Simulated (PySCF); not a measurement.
**SiH2Cl (chlorosilyl radical): FCI/STO-3G**

What is the energy change on altering one bond length of SiH2Cl (chlorosilyl radical) at FCI/STO-3G? 

The calculation is run with PySCF 2.14.0.

9 further runs of the same task are left out: 9 set aside as unsound or not needed.

## Step 1: The structure to begin with

The species is SiH2Cl (4 atoms), meant as a doublet with charge 0. SMILES: `[SiH2]Cl`. The shape is that of a GFN2-xTB optimisation.

Bond lengths: Si1–Cl2 2.022 Å, Si1–H3 1.451 Å, Si1–H4 1.451 Å. Angles: Cl2–Si1–H3 110.3°, Cl2–Si1–H4 110.2°, H3–Si1–H4 114.9°.

## Step 2: The energy at FCI/STO-3G

start.xyz

```xyz
4
ClH2Si
Si    -0.283580     0.237700     0.131590
Cl     1.597690    -0.059610     0.811090
H     -1.065000    -0.978280     0.263310
H     -0.249110     0.800200    -1.205980
```

run.py

```python
from pyscf import gto, scf, mcscf

molecule = gto.Mole()
molecule.atom = 'start.xyz'
molecule.basis = 'sto-3g'
molecule.spin = 1
molecule.verbose = 3
molecule.max_memory = 1860
molecule.build()

mf = scf.ROHF(molecule)
mf.conv_tol = 1e-10
mf.kernel()
if not mf.converged:
    mf = mf.newton().run(mf.mo_coeff, mf.mo_occ)

cas = mcscf.CASCI(mf, mf.mo_coeff.shape[-1] - 10, (molecule.nelec[0] - 10, molecule.nelec[1] - 10))  # full CI above the frozen core
cas.fix_spin_(ss=0.75)
cas.kernel()
e_tot = cas.e_tot
print('E = %.10f Eh' % e_tot)
```

The run is started by

```bash
OMP_NUM_THREADS=1 python run.py
```

Log:

```text
converged SCF energy = -741.340226781126
CASCI E = -741.389536544707  E(CI) = -32.3798875660409  S^2 = 0.7500000
E = -741.3895365447 Eh
```

Run time: 0.86 s. Hardware: 1 thread of Arm Neoverse V2, shared host; peak memory 0.12 GiB.

## Step 3: The distorted shape, same level

start.xyz

```xyz
4
ClH2Si
Si    -0.127288     0.480908     0.105245
Cl     1.753982     0.183598     0.784745
H     -1.065000    -0.978280     0.263310
H     -0.092818     1.043408    -1.232325
```

calc.py

```python
from pyscf import gto, mcscf

mol = gto.Mole()
mol.atom = 'start.xyz'
mol.max_memory = 1860
mol.basis = 'sto-3g'
mol.charge = 0
mol.spin = 1
mol.verbose = 3
mol.build()

mf = mol.ROHF()
mf.conv_tol = 1e-10
mf.kernel()
if not mf.converged:
    mf = mf.newton().run(mf.mo_coeff, mf.mo_occ)

cas = mcscf.CASCI(mf, mf.mo_coeff.shape[-1] - 10, (mol.nelec[0] - 10, mol.nelec[1] - 10))  # full CI above the frozen core
cas.fix_spin_(ss=0.75)
cas.kernel()
e_tot = cas.e_tot
print('Final energy', e_tot)
```

The run is started by

```bash
OMP_NUM_THREADS=1 python calc.py
```

Log:

```text
converged SCF energy = -741.303831342473
CASCI E = -741.364192020081  E(CI) = -31.9981917940150  S^2 = 0.7500000
Final energy -741.3641920200811
```

It took 0.86 s on 1 thread of Arm Neoverse V2, shared host; peak memory 0.12 GiB.

## Step 4: Summary of results

Level: FCI/STO-3G, 10 core orbitals frozen.

| quantity | value |
| --- | --- |
| first shape: total energy | -741.38954 Eh |
| first shape: dipole moment (Hartree–Fock density) | 2.95 D |
| first shape: correlation energy (10 core orbitals frozen) | -49.3 mEh |
| distorted shape: total energy | -741.36419 Eh |
| distorted shape: dipole moment (Hartree–Fock density) | 2.84 D |
| distorted shape: correlation energy (10 core orbitals frozen) | -60.4 mEh |
| energy change with the Si1–H3 bond stretched from 1.451 to 1.742 Å | 0.690 eV |

In words: With the Si1–H3 bond stretched from 1.451 to 1.742 Å the energy rises by 0.69 eV (66.5 kJ/mol). The first shape isn't relaxed at this level, so the change isn't measured from a minimum. The minimal basis adds a large error of its own. Mulliken charges (distorted shape) of the mean-field density run from -0.40 on Cl2 to +0.65 on Si1; they depend strongly on the basis.
